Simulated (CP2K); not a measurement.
# C5H5F (SMILES FC1=CC=CC1) at AM1

What is the energy difference between two shapes of C5H5F at AM1? 

The calculation is run with CP2K 2026.2.

5 further runs of the same task are left out: 3 that didn't finish, 2 set aside as unsound or not needed.

### 1 The structure to begin with

C5H5F has 11 atoms, charge 0, and is taken as a singlet. As SMILES, `FC1=CC=CC1`. Geometry: a rough force-field guess.

Bond lengths: F1–C2 1.373 Å, C2–C3 1.328 Å, C3–C4 1.350 Å, C4–C5 1.374 Å, C2–C6 1.501 Å, C5–C6 1.504 Å, C3–H7 1.124 Å, C4–H8 1.086 Å, C5–H9 1.099 Å, C6–H10 1.085 Å, C6–H11 1.079 Å. Some angles: F1–C2–C3 122.7°, F1–C2–C6 127.0°, C3–C2–C6 110.3°, C2–C3–C4 110.7°, C3–C4–C5 110.6°, C4–C5–C6 108.0°, C2–C6–C5 100.2°, C2–C3–H7 123.7°, C4–C3–H7 125.4°, C3–C4–H8 126.9°.

### 2 The energy at AM1

molecule.pdb reads:

```
HETATM    1 F    MOL A   1       2.144   0.207  -1.286  1.00  0.00           F
HETATM    2 C    MOL A   1       0.983   0.061  -0.567  1.00  0.00           C
HETATM    3 C    MOL A   1       0.830  -0.870   0.368  1.00  0.00           C
HETATM    4 C    MOL A   1      -0.384  -0.767   0.949  1.00  0.00           C
HETATM    5 C    MOL A   1      -1.134   0.206   0.334  1.00  0.00           C
HETATM    6 C    MOL A   1      -0.270   0.878  -0.697  1.00  0.00           C
HETATM    7 H    MOL A   1       1.644  -1.579   0.682  1.00  0.00           H
HETATM    8 H    MOL A   1      -0.786  -1.400   1.735  1.00  0.00           H
HETATM    9 H    MOL A   1      -2.146   0.527   0.619  1.00  0.00           H
HETATM   10 H    MOL A   1      -0.096   1.919  -0.445  1.00  0.00           H
HETATM   11 H    MOL A   1      -0.719   0.759  -1.671  1.00  0.00           H
END
```

job.inp reads:

```
&GLOBAL
    PROJECT job
    RUN_TYPE ENERGY
    PRINT_LEVEL MEDIUM
&END GLOBAL

&FORCE_EVAL
    METHOD QS
    &DFT
        CHARGE 0
        MULTIPLICITY 1
        # Quickstep
        &QS
            METHOD AM1
            EPS_DEFAULT 1.0E-10
            &SE
                &COULOMB
                    CUTOFF [angstrom] 50
                    RC_RANGE [angstrom] 0
                &END COULOMB
                &EXCHANGE
                    CUTOFF [angstrom] 50
                    RC_RANGE [angstrom] 0
                &END EXCHANGE
            &END SE
        &END QS
        # isolated system
        &POISSON
            PERIODIC NONE
            POISSON_SOLVER ANALYTIC
        &END POISSON
        # SCF settings
        &SCF
            SCF_GUESS ATOMIC
            EPS_SCF 1.0E-07
            MAX_SCF 100
            ADDED_MOS 2
            &DIAGONALIZATION
                ALGORITHM STANDARD
            &END DIAGONALIZATION
            &MIXING
                METHOD DIRECT_P_MIXING
                ALPHA 0.4
            &END MIXING
        &END SCF
        &PRINT
            &MOMENTS
                PERIODIC F
                REFERENCE COM
                MAX_MOMENT 1
            &END MOMENTS
            &MO ON
                ENERGIES T
                OCCUPATION_NUMBERS T
                NDIGITS 6
                &EACH
                    QS_SCF 0
                &END EACH
                ADD_LAST NUMERIC
            &END MO
            &HIRSHFELD OFF
            &END HIRSHFELD
        &END PRINT
    &END DFT
    # atoms, cell and kinds
    &SUBSYS
        # box in angstrom
        &CELL
            ABC [angstrom] 14.3 13.5 13.4
            PERIODIC NONE
        &END CELL
        &TOPOLOGY
            COORD_FILE_NAME molecule.pdb
            COORD_FILE_FORMAT PDB
            CONN_FILE_FORMAT OFF
            &CENTER_COORDINATES
            &END CENTER_COORDINATES
        &END TOPOLOGY
    &END SUBSYS
&END FORCE_EVAL
```

Started as:

```bash
$ OMP_NUM_THREADS=1 cp2k.psmp -i job.inp -o job.out
```

What it wrote:

```text
CP2K| version string:                                       CP2K version 2026.2
[...]
 GLOBAL| Method name                                                        CP2K
[...]
 GLOBAL| Run type                                                         ENERGY
[...]
                             - Atoms:                                         11
[...]
                             - Spherical basis functions:                     29
[...]
 Number of electrons:                                                         32
[...]
     1 P_Mix/Diag. 0.40E+00    0.0     0.75119601       -34.8416046948 -3.48E+01
[...]
    21 DIIS/Diag.  0.84E-07    0.0     0.00000009       -43.8157902325  2.84E-14
  *** SCF run converged in    21 steps ***
  Core-core repulsion energy [eV]:                           2667.48541984371150
  Core Hamiltonian energy [eV]:                             -1902.00634338719965
  Two-electron integral energy [eV]:                        -3915.53472690532772
  Electronic energy [eV]:                                   -3859.77370683986328
  Total energy [eV]:                                        -1192.28828699615178
  Atomic reference energy [eV]:                              1192.52007369623470
  Heat of formation [kcal/mol]:                                 5.34512870755761
[...]
 SE_DIPOLE| Moment [Debye]          1.41659897      -0.39939306      -0.47766894
 SE_DIPOLE| Derivative [a.u.]       0.00000000       0.00000000       0.00000000
 ENERGY| Total FORCE_EVAL ( QS ) energy [hartree]            -43.815790232545723
[...]
```

Wall time 0.26 s (1 thread of Arm Neoverse V1, shared host).

### 3 The distorted shape at the same level

molecule.pdb reads:

```
HETATM    1 F    MOL A   1       2.139   0.251  -1.210  1.00  0.00           F
HETATM    2 C    MOL A   1       1.009   0.019  -0.617  1.00  0.00           C
HETATM    3 C    MOL A   1       0.760  -0.927   0.357  1.00  0.00           C
HETATM    4 C    MOL A   1      -0.389  -0.794   1.013  1.00  0.00           C
HETATM    5 C    MOL A   1      -1.204   0.148   0.360  1.00  0.00           C
HETATM    6 C    MOL A   1      -0.288   0.693  -0.608  1.00  0.00           C
HETATM    7 H    MOL A   1       1.636  -1.639   0.669  1.00  0.00           H
HETATM    8 H    MOL A   1      -0.760  -1.392   1.816  1.00  0.00           H
HETATM    9 H    MOL A   1      -2.272   0.601   0.613  1.00  0.00           H
HETATM   10 H    MOL A   1      -0.003   1.917  -0.397  1.00  0.00           H
HETATM   11 H    MOL A   1      -0.676   0.744  -1.638  1.00  0.00           H
END
```

run.inp reads:

```
&GLOBAL
    PROJECT run
    RUN_TYPE ENERGY
    PRINT_LEVEL MEDIUM
&END GLOBAL

&FORCE_EVAL
    METHOD QS
    &DFT
        # Quickstep
        &QS
            METHOD AM1
            EPS_DEFAULT 1.0E-10
            &SE
                &COULOMB
                    CUTOFF [angstrom] 50
                    RC_RANGE [angstrom] 0
                &END COULOMB
                &EXCHANGE
                    CUTOFF [angstrom] 50
                    RC_RANGE [angstrom] 0
                &END EXCHANGE
            &END SE
        &END QS
        &POISSON
            PERIODIC NONE
            POISSON_SOLVER ANALYTIC
        &END POISSON
        &SCF
            SCF_GUESS ATOMIC
            EPS_SCF 1.0E-07
            MAX_SCF 100
            ADDED_MOS 2
            &DIAGONALIZATION
                ALGORITHM STANDARD
            &END DIAGONALIZATION
            &MIXING
                METHOD DIRECT_P_MIXING
                ALPHA 0.4
            &END MIXING
        &END SCF
        # extra output
        &PRINT
            &MOMENTS
                PERIODIC F
                REFERENCE COM
                MAX_MOMENT 1
            &END MOMENTS
            &MO ON
                ENERGIES T
                OCCUPATION_NUMBERS T
                NDIGITS 6
                &EACH
                    QS_SCF 0
                &END EACH
                ADD_LAST NUMERIC
            &END MO
            &HIRSHFELD OFF
            &END HIRSHFELD
        &END PRINT
    &END DFT
    &SUBSYS
        &CELL
            ABC 14.4 13.6 13.5
            PERIODIC NONE
        &END CELL
        &TOPOLOGY
            COORD_FILE_NAME molecule.pdb
            COORD_FILE_FORMAT PDB
            CONN_FILE_FORMAT OFF
            &CENTER_COORDINATES
            &END CENTER_COORDINATES
        &END TOPOLOGY
    &END SUBSYS
&END FORCE_EVAL
```

Started as:

```bash
$ OMP_NUM_THREADS=1 cp2k.psmp -i run.inp -o run.out
```

What it wrote:

```text
CP2K| version string:                                       CP2K version 2026.2
[...]
 GLOBAL| Method name                                                        CP2K
[...]
 GLOBAL| Run type                                                         ENERGY
[...]
                             - Atoms:                                         11
[...]
                             - Spherical basis functions:                     29
[...]
 Number of electrons:                                                         32
[...]
     1 P_Mix/Diag. 0.40E+00    0.0     0.76710649       -34.8595011023 -3.49E+01
[...]
    19 DIIS/Diag.  0.83E-07    0.0     0.00000009       -43.7674786356 -1.28E-13
  *** SCF run converged in    19 steps ***
  Core-core repulsion energy [eV]:                           2671.94459443873438
  Core Hamiltonian energy [eV]:                             -1898.30344799866702
  Two-electron integral energy [eV]:                        -3929.22961605282262
  Electronic energy [eV]:                                   -3862.91825602507834
  Total energy [eV]:                                        -1190.97366158634372
  Atomic reference energy [eV]:                              1192.52007369623470
  Heat of formation [kcal/mol]:                                35.66111325339562
[...]
 SE_DIPOLE| Moment [Debye]          1.16629307      -0.92194722      -0.18428963
 SE_DIPOLE| Derivative [a.u.]       0.00000000       0.00000000       0.00000000
 ENERGY| Total FORCE_EVAL ( QS ) energy [hartree]            -43.767478635578144
[...]
```

Wall time 0.26 s (1 thread of Arm Neoverse V1, shared host).

### 4 Results

At AM1:

| quantity | value |
| --- | --- |
| first shape: total energy | -43.81579 Eh |
| first shape: dipole moment | 1.55 D |
| first shape: HOMO energy | -8.99 eV |
| first shape: LUMO energy | -0.07 eV |
| first shape: HOMO–LUMO gap | 8.93 eV |
| first shape: heat of formation | 5.3 kcal/mol |
| distorted shape: total energy | -43.76748 Eh |
| distorted shape: dipole moment | 1.50 D |
| distorted shape: HOMO energy | -8.54 eV |
| distorted shape: LUMO energy | -0.23 eV |
| distorted shape: HOMO–LUMO gap | 8.31 eV |
| distorted shape: heat of formation | 35.7 kcal/mol |
| energy change with the atoms displaced | 1.315 eV |

In words: With the atoms displaced the energy rises by 1.31 eV (127 kJ/mol). The first shape isn't relaxed at this level, so the change isn't measured from a minimum.
